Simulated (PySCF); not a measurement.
Malononitrile, C3H2N2, SMILES N#CCC#N, point group C2v.

Level: B3LYP/pcSseg-1 in PySCF (density fitting, grid level 2); geometry and Hessian at that level, cubic constants and property derivatives from steps of ±0.6 along each species' dimensionless normal coordinates, second-order vibrational perturbation theory. The parent has the commonest isotopes.

Equilibrium geometry (Å):

```csv
atom,x,y,z
N1,1.7164,-1.6763,0.6994
C2,0.7888,-0.9956,0.6492
C3,-0.4122,-0.1583,0.5908
C4,-0.1228,1.2589,0.3574
N5,0.0770,2.3783,0.1747
H6,-0.9664,-0.2606,1.5325
H7,-1.0674,-0.5267,-0.2088
```

Question: Give the equilibrium and ground-state rotational constants (MHz) of parent; ¹³C at 2; ²H at 6; ¹⁵N at 1, ¹³C at 2.

Answer: 
```csv
species,Ae,Be,Ce,A0,B0,C0,Δ0 (u Å²),harmonic ZPE (cm⁻¹)
parent,21340,2914.4,2605.7,21422,2908,2598,-2.858,9761
¹³C at 2,21336,2889.7,2585.9,21418,2883.3,2578.3,-2.858,9716
²H at 6,18888,2902.8,2574,18929,2896.8,2566.6,-4.253,9046
"¹⁵N at 1, ¹³C at 2",21086,2814.2,2521.7,21168,2807.9,2514.3,-2.855,9693
```

Δ0 = Ic − Ia − Ib from the ground-state constants.

Question: How is the parent's vibrational correction B0 − Be made up?

Answer: 
```tsv
axis	harmonic	Coriolis	cubic	total (MHz)
a	152	-34	-35.9	81.6
b	4.1	-0.765	-9.72	-6.39
c	1.7	-1.43	-7.9	-7.64
```

Question: And its quartic centrifugal distortion constants from the harmonic force field?

Answer: Asymmetric top, A reduction, Ir representation: ΔJ = 1.69 kHz, ΔJK = -64.3 kHz, ΔK = 849 kHz, δJ = 0.43 kHz, δK = 5.73 kHz.

A mode lies under 250 cm⁻¹, where this perturbation treatment is rough.

Time and hardware: the PySCF run behind this (7 atoms in its input) needed 15 min of wall time on one thread of Intel Xeon Platinum 8488C, with a peak memory of 0.5 GiB. The host was shared, so the time is rough.
